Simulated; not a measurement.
Width of the whole s-p valence band of zinc-blende AlSb at several levels of theory

No measured value is used here.

```json
[
 {"level (code)": "LDA", "value (eV)": "10.78", "cell (Å³/atom)": "28.87"},
 {"level (code)": "PBE", "value (eV)": "10.73", "cell (Å³/atom)": "28.87"},
 {"level (code)": "RPBE", "value (eV)": "10.70", "cell (Å³/atom)": "28.87"},
 {"level (code)": "PBE-D3(BJ)", "value (eV)": "10.69", "cell (Å³/atom)": "29.06"},
 {"level (code)": "r²SCAN", "value (eV)": "11.16", "cell (Å³/atom)": "28.87"},
 {"level (code)": "r²SCAN+rVV10", "value (eV)": "[?]", "cell (Å³/atom)": "29.19"},
 {"level (code)": "dielectric-dependent PBE hybrid", "value (eV)": "11.17", "cell (Å³/atom)": "28.87"},
 {"level (code)": "PBE0", "value (eV)": "[?]", "cell (Å³/atom)": "28.87"},
 {"level (code)": "Hartree–Fock", "value (eV)": "[?]", "cell (Å³/atom)": "28.87"}
]
```

Q: Fill in the missing entries.

A: 
- r²SCAN+rVV10, value (eV): 11.10
- PBE0, value (eV): 11.96
- Hartree–Fock, value (eV): 15.20

Widths are read from band energies on the run's k points.  Values are at the measured cell; PBE-D3(BJ) at the level's own equilibrium cell; r²SCAN+rVV10 at the level's own relaxed cell. Cutoffs and k meshes differ between the levels. The program's density-functional and Hartree–Fock values are scalar-relativistic unless marked +SOC, with PAW data made under PBE.
